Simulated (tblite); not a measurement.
C3H7O (doublet state).
Z-matrix (Å and degrees, GFN2-xTB geometry), rows numbered from 1:
```
C 
C   1  1.4859
C   2  1.4878  1  121.27
O   2  1.3840  1  114.52  3  -153.48
H   1  1.0980  2  112.12  3    67.10
H   1  1.0886  2  110.42  3   -53.04
H   1  1.0869  2  109.40  3  -173.38
H   3  1.0877  2  109.84  1    41.53
H   3  1.1001  2  112.35  1   -78.13
H   3  1.0918  2  111.01  1   161.50
H   4  0.9628  2  109.28  1   171.66
```

Level: GFN2-xTB in tblite, geometry and Hessian alike; calculated harmonic values, unscaled, isolated species. The method is semi-empirical: single wavenumbers can be off by several per cent or more. One conformer, not necessarily the lowest. Open shells enter through the occupations alone, without spin polarisation, and single modes of such species can be off by tens of per cent.

Harmonic wavenumbers (cm⁻¹): 100.1, 118.6, 247.7, 311.5, 345.9, 409.6, 836.0, 969.6, 983.3, 1018.9, 1062.0, 1113.1, 1314.8, 1341.3, 1389.4, 1406.0, 1462.7, 1474.0, 1477.5, 1483.9, 2839.2, 2866.0, 2979.6, 3011.2, 3032.8, 3046.5, 3550.5.

A = 9114, B = 8219, C = 4598 MHz; mass 59.050 u (most abundant isotopes); point group C1, symmetry number 1; spin multiplicity 2.

Problem. What is the zero-point energy?

Solution. Half the sum of the wavenumbers: 20096 cm⁻¹ = 57.46 kcal/mol.

Problem. Give the ideal-gas entropy at 400 K and 1 bar in the rigid-rotor, harmonic-oscillator model (classical rotation).

Solution. Translation 39.63, rotation 25.22, vibration 17.14, spin (R ln 2) 1.38: S = 83.4 cal/(mol K).

Problem. And Cp and H(400 K) − H(0)?

Solution. Cp = 26.06 cal/(mol K), of which vibrations give 18.11 (their classical limit is 27 R = 53.7); H(400 K) − H(0) = 6.85 kcal/mol without the zero-point energy, 3.67 from vibrations.

Problem. How do the functions run with temperature in this model?

Solution. 
| T (K) | S (cal/(mol K)) | Cp (cal/(mol K)) | H − H(0) (kcal/mol) | G − H(0) (kcal/mol) | ln q(vib) |
| --- | --- | --- | --- | --- | --- |
| 100 | 58.3 | 13.0 | 1.00 | -4.83 | 0.52 |
| 200 | 68.8 | 17.4 | 2.53 | -11.22 | 1.67 |
| 300 | 76.6 | 21.5 | 4.47 | -18.50 | 2.84 |
| 500 | 89.7 | 30.4 | 9.68 | -35.15 | 5.16 |
| 800 | 106.2 | 40.1 | 20.35 | -64.61 | 8.54 |
| 1000 | 115.7 | 44.6 | 28.84 | -86.82 | 10.69 |

q(vib) and H(0) count from the zero-point level.

Problem. What must be added to the electronic energy to get the Gibbs energy at 400 K and 1 bar?

Solution. ZPE + [H(400 K) − H(0)] − T·S = 57.46 + 6.85 − 33.35 = 30.96 kcal/mol.

Problem. Which modes carry the vibrational entropy at 400 K?

Solution. 100.1 cm⁻¹: 4.03; 118.6 cm⁻¹: 3.70; 247.7 cm⁻¹: 2.28; 311.5 cm⁻¹: 1.86; 345.9 cm⁻¹: 1.68; 409.6 cm⁻¹: 1.39 cal/(mol K); the other 21 give 2.21 together.

Problem. Blend soft modes into free rotors: weight 1/[1 + (100 cm⁻¹/ν̃)⁴] for the oscillator and the rest for a rotor with moment μB/(μ + B), μ = h/(8π²ν), B = 10⁻⁴⁴ kg m². What vibrational entropy results?

Solution. 16.46 cal/(mol K) in place of 17.14, which changes −T·S at 400 K by +0.27 kcal/mol.

Hindered rotation and anharmonicity are outside this model. Other conformers, if any are populated, would add a mixing term that is left out. The structure is chiral; the term R ln 2 for an equal mix with its mirror image is left out.

The GFN2-xTB harmonic vibrations run behind this (11 atoms in its input) took 0.1 s of wall time on one thread of Arm Neoverse V2. The host was shared with other jobs.
